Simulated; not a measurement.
in.yaml

```yaml
crystal:
  periodic: [false, false, false]
  atoms:
    - {symbol: Si, position_ang: [0.000000, 0.000000, -2.314634]}
    - {symbol: C, position_ang: [0.000000, 0.000000, -0.632183]}
    - {symbol: H, position_ang: [0.000000, 0.000000, 2.946817]}
basis:
  gaussian: {orbitals: cc-pVDZ, fitting: {mean_field: def2-universal-jkfit}}
magnetization: {spin_polarized: false, initial_magnetization: 1}
hamiltonian: {xc: pbe0}
correlation: {method: fic_mrcisd_q, electrons: outside_noble_gas, active_space: {window: {electrons: 3, orbitals: 3}}}
scf: {lower_state_search: off}
```

```sh
$ dft run in.yaml --threads 1 --pin off --events-out ev --progress --plain --max-ram 2393MiB
```

**Question.** What does the program do with this input?

**Answer.** Refused. The input was made wrong on purpose (active space on a functional), so the run isn't a sound calculation of what was asked.
```
Error: invalid value for `correlation.active_space`: it starts from restricted Hartree–Fock orbitals; set hamiltonian.xc: hf without magnetization.spin_polarized
```

The run behind this (3 atoms in its input) lasted 0.03 s of wall time on one thread of Arm Neoverse V1. The host was shared with other jobs. The program was a development build.
